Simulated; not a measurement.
## Telling isomers of C2H3F2O+ apart by their spectra

These gas-phase data were calculated for one isomer of C2H3F2O+ at r2SCAN-D4/def2-SVP (harmonic, unscaled wavenumbers; equilibrium rotational constants with average atomic masses):

* rotational constants: 10.77, 4.105, 3.031 GHz
* all wavenumbers above 1500 cm⁻¹: 3251, 3244, 3089, 1789, 1572

Candidates:

(1) `CO[C+](F)F`, a singlet
(2) `O[C+](F)CF`, a singlet

Q: Which structure fits?

A: Candidate (1). No mode falls between 3300 and 4000 cm⁻¹, where the O–H stretch of (2) would stand.

The same quantities for all candidates:

```
     rotational constants (GHz)   wavenumbers above 1500 cm⁻¹  E above the lowest, r2SCAN-D4/def2-SVP (kcal/mol)
(1)         10.77, 4.105, 3.031  3251, 3244, 3089, 1789, 1572                                                1.4
(2)         10.37, 3.875, 2.872  3591, 3029, 2984, 1689, 1529                                                0.0
```

Harmonic stretches to hydrogen usually lie a few per cent above observed fundamentals. Each candidate is one conformer. Programs: an electronic-structure code.

Timing: 5 timed runs behind this (inputs of 8 atoms) took 33 s to 2.2 min of wall time each (median 98 s), on one thread of AMD EPYC (Zen 3). Launch command: `dft run input.yaml --threads 1 --pin off --max-ram 2610MiB --events-out events.jsonl --progress --plain --runs-dir runs`. The hosts were shared, and the program was a development build.
